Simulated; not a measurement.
Wavefunction ladder for C₂H₂ClNO (`ClC1=NCO1`)

```xyz
7

Cl    1.936    1.761    0.075
C     0.681    0.646   -0.055
N    -0.057    0.285   -1.032
C    -0.654   -0.594   -0.027
O     0.266   -0.083    1.001
H    -0.486   -1.658   -0.195
H    -1.685   -0.357    0.231
```

The species carries charge 0 and has multiplicity 1. The structure was optimised at the PBE0-D4/def2-TZVP level. Frozen core, restricted reference. CBS rows extrapolate triple and quadruple zeta; past MP2 they add the triple-zeta difference.

```
     basis     HF (Eh)  MP2 corr.  CCSD corr.       (T)  CCSD(T) total
  def2-SVP  -665.33298   -0.73864    -0.76522         ?              ?
def2-TZVPP  -665.74021          ?           ?  -0.04613              ?
def2-QZVPP  -665.76198   -1.00620           –         –              –
 CBS(def2)           ?   -1.05931    -1.07891     as TZ              ?
```

**Question.** Fill in the withheld values. (Estimate.)

**Answer.** The calculation gave: def2-SVP (T): -0.02685; def2-SVP CCSD(T) total: -666.12505; def2-TZVPP MP2 corr.: -0.93450; def2-TZVPP CCSD corr.: -0.95410; def2-TZVPP CCSD(T) total: -666.74044; CBS(def2) HF (Eh): -665.76498; CBS(def2) CCSD(T) total: -666.89002.

Wall-clock times of runs on this molecule (7 atoms): PBE0-D4/def2-SVP single point, 1.2 s; CCSD(T)/def2-SVP single point, 3.6 s; PBE0-D4/def2-TZVP relaxation, 24 s; PBE0-D4/def2-TZVP vibrational analysis, 1.9 min. They ran on 2 threads of Arm Neoverse V1. The hosts were shared, so the times are rough. The program was a development build.
